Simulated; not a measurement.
Band gap of 1T (CdI2-type) CdI2 at the measured cell as the share of exact exchange is varied in the screened HSE06 form (plane-wave PAW, no spin–orbit coupling; the standard share is 25 %).

| exact exchange (%) | gap (eV) |
|---|---|
| 30 | 3.51 |
| 40 | [?] |
| 50 | [?] |
| 75 | [?] |

Q: Some entries are withheld; supply them.

A: 
- 40, gap (eV): 3.93
- 50, gap (eV): 4.36
- 75, gap (eV): 5.48

Where the gap is open it grows by about 0.44 eV for each 10 % of exact exchange.
